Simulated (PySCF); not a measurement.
## Broadened absorption spectrum of C5H8O

Species: C5H8O.
Numbering: `[CH2:1]=[C:2]=[CH:3][CH2:4][O:5][CH3:6]` (hydrogens: H7, H8 on C1; H9 on C3; H10, H11 on C4; H12, H13, H14 on C6)

Structure used (GFN2-xTB), in Å, numbered top down from 1:
```xyz
14
C5H8O angstrom
C      2.613   -0.545    0.385
C      1.516    0.121    0.549
C      0.417    0.799    0.672
C     -0.521    1.079   -0.477
O     -1.825    0.585   -0.257
C     -1.908   -0.816   -0.286
H      2.649   -1.617    0.497
H      3.544   -0.056    0.145
H      0.101    1.180    1.633
H     -0.106    0.660   -1.406
H     -0.645    2.160   -0.595
H     -1.561   -1.212   -1.249
H     -2.959   -1.065   -0.149
H     -1.316   -1.274    0.515
```

Computed, not measured: PySCF 2.14.0, density-fitted response routines, TDDFT PBE0/def2-SVPD, vertical, gas phase, core orbitals frozen in the response.

Computed states:

```csv
state,E (eV),f
S1,5.92,0.0001
S2,6.12,0.0005
S3,6.63,0.016
S4,6.74,0.022
S5,7.09,0.037
S6,7.27,0.0085
S7,7.40,0.083
S8,7.58,0.068
```

Each state is given a Gaussian of 0.4 eV full width at half maximum, with ε(max) = 2.175×10⁸ f / Δν̃ (Δν̃ the width in cm⁻¹). The width is an assumption, not a result. The curve ends short of the highest state used, and states not computed would add to its high-energy end.

(1) What does the envelope look like, and where are its maxima?

(2) Coming from long wavelengths, where does ε first pass 100 L mol⁻¹ cm⁻¹?

(3) On this curve, what absorbance would a 10⁻⁴ mol/L sample give at 193 nm over a 1 cm path?

Answers

(1) 
(E (eV), ε (L mol⁻¹ cm⁻¹)): (5.32, 0), (5.36, 0), (5.40, 0), (5.44, 0), (5.48, 0), (5.52, 0), (5.55, 1), (5.59, 1), (5.63, 2), (5.67, 3), (5.71, 4), (5.75, 6), (5.79, 9), (5.83, 13), (5.86, 16), (5.90, 21), (5.94, 26), (5.98, 31), (6.02, 36), (6.06, 42), (6.10, 48), (6.13, 54), (6.17, 69), (6.21, 94), (6.25, 138), (6.29, 211), (6.33, 323), (6.37, 483), (6.40, 638), (6.44, 892), (6.48, 1191), (6.52, 1518), (6.56, 1847), (6.60, 2148), (6.64, 2391), (6.67, 2525), (6.71, 2633), (6.75, 2671), (6.79, 2666), (6.83, 2656), (6.87, 2679), (6.91, 2769), (6.94, 2891), (6.98, 3132)

Maxima: 183 nm (6.76 eV), ε about 2700, made up of S3 (30%), S4 (55%) and S5 (14%) (hardly more than a shoulder) (ε in L mol⁻¹ cm⁻¹; maxima over ε = 5, shares over 10%). At its high-energy end, 6.98 eV, the curve is still rising (ε about 3100, from S4 and S5).

(2) At about 199 nm (6.22 eV), 0.29 eV above S1.

(3) 193 nm is 6.424 eV, where ε is about 780 L mol⁻¹ cm⁻¹, so A = ε c l ≈ 0.078 (Beer–Lambert, with the gas-phase spectrum and the assumed width).

Hardware: one thread, Arm Neoverse V2 (shared host). Cost: 20 s wall.

One conformer stands for the species.
